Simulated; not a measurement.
C3H6Cl2 can be A, `CCC(Cl)Cl`, or B, `CC(Cl)CCl`.

Computed with an electronic-structure code on PBE0-D4/def2-TZVP structures; ΔE is electronic, products minus reactants. CBS: MP2 limit from def2 TZ/QZ plus the TZ coupled-cluster correction, frozen cores. DFT in def2-TZVPP. B3LYP here is the variant with VWN-RPA as its local correlation; programs differ in this. Each species was taken in one conformer, which may not be the lowest.

Which is lower in electronic energy at CCSD(T)/CBS, and by how much? (Best estimate.)

The program gave: B, by 3.5 kcal/mol.

Give E(B) − E(A) in kcal/mol with HF/def2-TZVPP, MP2/def2-TZVPP, B3LYP-D4, LDA (SPW92), B3LYP, B2PLYP, CCSD(T)/def2-TZVPP. (An estimate is asked.)

The calculation gave: HF/def2-TZVPP -5.2, MP2/def2-TZVPP -3.2, B3LYP-D4 -3.2, LDA (SPW92) -2.3, B3LYP -3.5, B2PLYP -3.5, CCSD(T)/def2-TZVPP -3.5. None reverses the order clearly.

Does the order hold for the free energy at 298.15 K (harmonic terms from PBE0-D4)? (An estimate is asked.)

The calculation gave: Yes: G(B) − G(A) = -3.4 kcal/mol, for one conformer each.

Largest T1 diagnostic: 0.009.

In def2-TZVPP, CCSD(T) changes the Hartree–Fock value by +1.6 kcal/mol (the triples alone add +0.2 kcal/mol) and MP2 changes it by +2.0 kcal/mol. Leaving LDA and LC-ωPBE aside and taking each functional with its dispersion term where it has one, the values, not all of them listed here, spread over 1.2 kcal/mol, from BHLYP-D4 to revPBE-D4.

Wall times of runs on species here (11 atoms): revPBE-D4/def2-TZVPP single point (2 runs), 1.6 to 2.1 s each; PBE0-D4/def2-TZVPP single point (2 runs), 2.5 to 3.3 s each; B3LYP-D4/def2-TZVPP single point (2 runs), 3.8 to 5.5 s each; PBE0-D4/def2-TZVP vibrational analysis (2 runs), 2 to 2.7 min each. They ran on 4 threads of Arm Neoverse V1 or Intel Xeon Platinum 8488C. The hosts were shared with other jobs. The program was a development build.
